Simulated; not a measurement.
Calculated with an electronic-structure code (gas phase, PBE0-D4/def2-TZVP geometries, no zero-point term in ΔE). CCSD(T)/CBS is the MP2 limit (def2-TZVPP, def2-QZVPP) plus CCSD(T) − MP2 in def2-TZVPP, frozen cores. This one scheme is used for every species. Functionals use def2-TZVPP. B3LYP here is the variant with VWN-RPA as its local correlation; programs differ in this. Triplets are unrestricted, without spin–orbit coupling. One conformer a species, not always the lowest.

`CC(=S)C(C)F` → `CC(=S)CF` + `[CH2]` (triplet)  (formal loss of a carbene)

| level | ΔE (kJ/mol) | difference from CCSD(T)/CBS |
| --- | --- | --- |
| PBE-D4 | 458.4 | 2.3 |
| r2SCAN-D4 | 432.0 | -24.1 |
| B3LYP-D4 | 445.6 | -10.5 |
| ωB97X-V | 465.5 | 9.4 |
| ωB97M-V | 457.7 | 1.6 |
| B2PLYP | 443.1 | -13.0 |
| r2SCAN | 429.7 | -26.4 |
| PBE0 | 443.6 | -12.5 |
| B3LYP | 432.8 | -23.3 |
| HF/def2-TZVPP | 303.7 | -152.4 |
| MP2/def2-TZVPP | 459.0 | 2.9 |
| SCS-MP2/def2-TZVPP | 457.9 | 1.8 |
| CCSD(T)/def2-TZVPP | 444.8 | -11.3 |
| HF/def2-QZVPP | 303.5 | -152.6 |
| MP2/def2-QZVPP | 465.4 | 9.3 |
| SCS-MP2/def2-QZVPP | 465.6 | 9.5 |
| CCSD(T)/CBS | 456.1 | 0 |

Largest T1 diagnostic among the species: 0.015.

The D4 term adds +12.7 kJ/mol with B3LYP and +7.0 kJ/mol with PBE0; it sums over pairs of atoms, weighted by their polarisabilities, and B3LYP, whose exchange is more repulsive, gets the larger term. In def2-TZVPP, CCSD(T) changes the Hartree–Fock value by +141.2 kJ/mol (the triples alone add +12.1 kJ/mol) and MP2 changes it by +155.3 kJ/mol. From PBE to PBE0 (25 % exact exchange), in def2-TZVPP and without D4, ΔE moves by −6.7 kJ/mol.

CCSD(T)/CBS has its own doubt, a few kJ/mol and more with outer-core shells, so smaller differences from it don't rank the levels.

Wall-clock times of runs on species here (3 to 13 atoms): PBE-D4/def2-TZVPP single point (3 runs), 0.5 to 2.2 s each on 2 to 4 threads, plus one NVIDIA H100 GPU for one of the runs; PBE0-D4/def2-TZVP vibrational analysis (2 runs), 1.9 s to 2.3 min each on 2 to 4 threads. They ran on AMD EPYC 7R13 or Arm Neoverse V2 (where recorded). Some hosts and some GPUs were shared, so the times are rough. The program was a development build.
